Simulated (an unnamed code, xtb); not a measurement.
## Ranking isomers of C3H3NO

3 gas-phase structures of C3H3NO, from a drawn sample of its isomers (lower ones may exist). Each was relaxed with GFN2-xTB:

A. `N#C[C@@H]1CO1`, a singlet
B. `c1cocn1`, a singlet
C. `c1cnoc1`, a singlet

Problem. Which do you expect lowest at r2SCAN-D4/def2-SVP, and how would the others follow?

Solution. Calculated order at r2SCAN-D4/def2-SVP: B (0.000), C (1.029), A (1.551) eV.

Energies above the lowest of each column, in eV; the last columns are at B3LYP-D3(BJ)/def2-SVP geometries:

```json
{"structure": "B", "GFN2-xTB": "0.000", "HF/STO-3G": "0.000", "r2SCAN-D4/def2-SVP": "0.000", "B3LYP-D3(BJ)/def2-SVP": "0.000", "CCSD(T)/def2-SVP + ΔMP2/def2-TZVPP": "0.000"}
{"structure": "C", "GFN2-xTB": "1.155", "HF/STO-3G": "0.526", "r2SCAN-D4/def2-SVP": "1.029", "B3LYP-D3(BJ)/def2-SVP": "1.043", "CCSD(T)/def2-SVP + ΔMP2/def2-TZVPP": "1.005"}
{"structure": "A", "GFN2-xTB": "1.857", "HF/STO-3G": "1.027", "r2SCAN-D4/def2-SVP": "1.551", "B3LYP-D3(BJ)/def2-SVP": "1.454", "CCSD(T)/def2-SVP + ΔMP2/def2-TZVPP": "1.181"}
```

Every level run on B puts it lowest or level with the lowest. Some further structures that were screened fall inside this span and aren't listed. ΔMP2 is the change of the MP2 energy from the smaller to the larger basis.

Programs: unnamed code, xtb 6.7.1.

Wall times with 8 atoms in the input: unnamed code (18 runs), 0.08 to 22 s each. They ran on 4 threads of Intel Xeon Platinum 8488C (Sapphire Rapids). The hosts were shared with other jobs. The unnamed code was a development build.
